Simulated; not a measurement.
Reaction: C3H6 (SMILES C1CC1) → C3H5 (SMILES [CH]1CC1, doublet) + H (doublet) (the C-H bond breaks)
Each species at its own B3LYP-D3(BJ)/def2-TZVP minimum.

Total energies in hartree. Radicals and triplets start from unrestricted determinants; spin-orbit coupling is neglected. Correlated methods leave the cores frozen. No relativity. For partners of very few electrons the exact lower level stands in for a higher one.

```tsv
species	HF/cc-pVTZ	CCSD(T)/cc-pVTZ	HF/cc-pVQZ	CCSD(T)/cc-pVQZ	CCSD(T)/cc-pVDZ	CCSDT(Q)/cc-pVDZ
1: C3H6 (SMILES C1CC1)	-117.10117	-117.67025	-117.10867	-117.70489	-117.54307	-117.54454
2: C3H5 (SMILES C1C[CH]1, doublet)	-116.45667	-116.98652	-116.46408	-117.02016	-116.86558	-116.86718
3: H (doublet)	-0.49981	-0.49981	-0.49995	-0.49995	-0.49928	-0.49928
```

**Question.** Work out the bond dissociation energy (enthalpy at 298 K, B3LYP-D3(BJ) rigid-rotor harmonic-oscillator terms) in kJ/mol: take Hartree-Fock from cc-pVQZ, extrapolate the CCSD(T) correlation energy as X^-3 (X = 3, 4), and add CCSDT(Q) - CCSD(T) in cc-pVDZ. The further terms named in the bracket sum to -0.01215 hartree. 1 hartree = 2625.5 kJ/mol.

**Answer.** 
Species 1: correlation (64·(-0.59622) - 27·(-0.56908))/37 = -0.61602; step -0.00147; E1 = -117.10867 + (-0.61602) + (-0.00147) = -117.72616
Species 2: correlation (64·(-0.55608) - 27·(-0.52985))/37 = -0.57522; step -0.00160; E2 = -116.46408 + (-0.57522) + (-0.00160) = -117.04090
Species 3: correlation (64·(0.00000) - 27·(0.00000))/37 = 0.00000; step +0.00000; E3 = -0.49995 + (0.00000) + (+0.00000) = -0.49995
-1·E1 +1·E2 +1·E3 -0.01215 = 0.17316 hartree = 454.6 kJ/mol.
